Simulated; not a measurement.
Breaking the O2–H6 bond in CH4O (SMILES CO) (multiplicity 1 held, fragments rigid). Energies count from the point at 0.962 Å.
Geometry at that point (charge 0, multiplicity 1):
```tsv
atom	x (Å)	y (Å)	z (Å)
C	-0.6298	0.1547	0.1504
O	0.6788	-0.2477	-0.2292
H	-0.7986	0.0500	1.2280
H	-1.3246	-0.5022	-0.3709
H	-0.8462	1.1881	-0.1429
H	1.3172	0.3169	0.2173
```

Signs of static correlation in cc-pVDZ, with CASSCF(4,3), from runs.

| R (Å) | T1 of restricted CCSD | ⟨S²⟩ of UHF | largest double amplitude of restricted CCSD | weight of the CASSCF reference in MRCISD | CASSCF natural occupations |
|---|---|---|---|---|---|
| 0.770 | 0.007 | 0.000 | 0.024 | 0.917 | 2.00 1.99 0.01 |
| 0.866 | 0.007 | 0.000 | 0.025 | 0.916 | 2.00 1.99 0.01 |
| 0.962 | 0.008 | 0.000 | 0.026 | 0.916 | 2.00 1.98 0.02 |
| 1.058 | 0.008 | 0.000 | 0.024 | 0.915 | 2.00 1.97 0.03 |
| 1.155 | 0.009 | 0.000 | ___ | 0.915 | 2.00 1.96 0.04 |
| 1.299 | 0.011 | 0.000 | 0.062 | 0.914 | 2.00 1.92 0.08 |
| 1.443 | 0.013 | 0.385 | 0.117 | 0.914 | 2.00 1.87 0.13 |
| 1.684 | 0.016 | 0.765 | 0.234 | 0.914 | 2.00 1.75 0.26 |
| 1.924 | 0.020 | 0.905 | ___ | 0.915 | 2.00 1.58 0.42 |
| 2.213 | 0.025 | 0.969 | 0.496 | 0.915 | 2.00 1.40 0.60 |
| 2.598 | 0.030 | 0.996 | 0.642 | 0.915 | 2.00 1.22 0.78 |
| 3.079 | 0.034 | 1.005 | 0.760 | 0.915 | 2.00 1.10 0.90 |

Some entries are withheld; supply them.


- 1.155, largest double amplitude of restricted CCSD: 0.030
- 1.924, largest double amplitude of restricted CCSD: 0.358

Doubts at one or more of the structures used: active orbitals that take no part (SC-NEVPT2 on CASSCF(4,3)/cc-pVDZ); a restricted determinant that unrestricted orbitals would lower (R-CCSD(T)/cc-pVDZ); other coupled-cluster roots lie near (R-CCSD(T)/cc-pVDZ); a spin-contaminated determinant (U-CCSD(T)/cc-pVDZ); T1 above 0.05 (U-CCSD(T)/cc-pVDZ).
